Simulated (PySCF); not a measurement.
**UB2PLYP/STO-3G run of CH2N (SMILES [H]/[C]=N\[H])**

What is the energy change on altering one bond length of CH2N at UB2PLYP/STO-3G? 

The calculation is run with PySCF 2.14.0.

9 further runs of the same task are left out: 9 set aside as unsound or not needed.

## Step 1: The system as given

CH2N has 4 atoms, charge 0, and is taken as a doublet. SMILES: `[H]/[C]=N\[H]`. Geometry: relaxed at GFN2-xTB.

Bond lengths: C1–N2 1.210 Å, C1–H3 1.081 Å, N2–H4 1.023 Å. Angles: C1–N2–H4 130.6°, N2–C1–H3 137.7°.

## Step 2: A single-point energy at UB2PLYP/STO-3G

input.py reads:

```python
# [CH]=N
from pyscf import gto, dft, mp

mol = gto.M(
    atom='''
C      0.385180    -0.232320     0.515520
N      0.247250     0.607200    -0.344340
H     -0.141410    -1.107130     0.869550
H     -0.491010     0.732250    -1.040720
''',
    charge=0,
    spin=1,
    max_memory=1860,
    basis='sto-3g',
    verbose=3,
)

myscf = dft.UKS(mol)
myscf.xc = '0.53*HF + 0.47*B88, 0.73*LYP'
myscf.grids.level = 5
myscf.conv_tol = 1e-10
myscf.kernel()
if not myscf.converged:
    myscf = myscf.newton().run(myscf.mo_coeff, myscf.mo_occ)

pt = mp.MP2(myscf, frozen=2).run()
energy = myscf.e_tot + 0.27 * pt.e_corr
print('PT2 part  %.8f' % (0.27 * pt.e_corr))
print('Final energy', energy)
```

Command:

```bash
$ OMP_NUM_THREADS=1 python input.py
```

Output:

```text
converged SCF energy = -92.5299209884834  <S^2> = 0.76160029  2S+1 = 2.0115668
E(UMP2) = -92.6817641868801  E_corr = -0.151843198396692
E(SCS-UMP2) = -92.6846119407651  E_corr = -0.154690952281608
PT2 part  -0.04099766
Final energy -92.57091865205055
```

It took 3.3 s on 1 thread of Arm Neoverse V1, shared host; peak memory 0.17 GiB.

## Step 3: The distorted shape

calc.py reads:

```python
from pyscf import gto, dft, mp

mol = gto.M(
    atom='''
C      2.401999    -0.722592     2.553337
N      2.141349     0.863871     0.928438
H      1.406888    -2.375743     3.222357
H     -0.927874     1.383752    -1.966676
''',
    verbose=3,
    max_memory=1860,
    charge=0,
    spin=1,
    basis='sto-3g',
    unit='bohr',
)

myscf = dft.UKS(mol, xc='0.53*HF + 0.47*B88, 0.73*LYP')
myscf.grids.level = 5
myscf.conv_tol = 1e-10
myscf.kernel()
if not myscf.converged:
    myscf = myscf.newton().run(myscf.mo_coeff, myscf.mo_occ)

pt = mp.MP2(myscf, frozen=2).run()
e_tot = myscf.e_tot + 0.27 * pt.e_corr
print('PT2 part  %.8f' % (0.27 * pt.e_corr))
print('E = %.10f Eh' % e_tot)
```

Command:

```bash
$ OMP_NUM_THREADS=1 python calc.py
```

Output:

```text
converged SCF energy = -92.467118955995  <S^2> = 0.76905853  2S+1 = 2.0189686
E(UMP2) = -92.6974925730398  E_corr = -0.230373617044848
E(SCS-UMP2) = -92.6963157904519  E_corr = -0.229196834456891
PT2 part  -0.06220088
E = -92.5293198326 Eh
```

Wall time 3.9 s (1 thread of Arm Neoverse V1, shared host); peak memory 0.17 GiB.

## Step 4: Summary of results

At UB2PLYP/STO-3G, 2 core orbitals frozen:

```
                                                                 quantity         value
                                                first shape: total energy  -92.57092 Eh
                                    first shape: dipole moment (SCF part)        1.89 D
    first shape: HOMO energy (SCF part's orbitals) (highest over α and β)      -4.66 eV
     first shape: LUMO energy (SCF part's orbitals) (lowest over α and β)       3.90 eV
                                                        first shape: ⟨S²⟩         0.762
                                            distorted shape: total energy  -92.52932 Eh
                                distorted shape: dipole moment (SCF part)        2.09 D
distorted shape: HOMO energy (SCF part's orbitals) (highest over α and β)      -7.93 eV
 distorted shape: LUMO energy (SCF part's orbitals) (lowest over α and β)       3.01 eV
                                                    distorted shape: ⟨S²⟩         0.769
        energy change with the N2–H4 bond stretched from 1.023 to 2.250 Å      1.132 eV
```

In words: With the N2–H4 bond stretched from 1.023 to 2.250 Å the energy rises by 1.13 eV (109 kJ/mol). The first shape isn't relaxed at this level, so the change isn't measured from a minimum. The minimal basis adds a large error of its own. Mulliken charges (first shape) run from -0.32 on N2 to +0.20 on H4; they depend strongly on the basis. Mulliken charges (distorted shape) run from -0.14 on N2 to +0.15 on H3; they depend strongly on the basis.
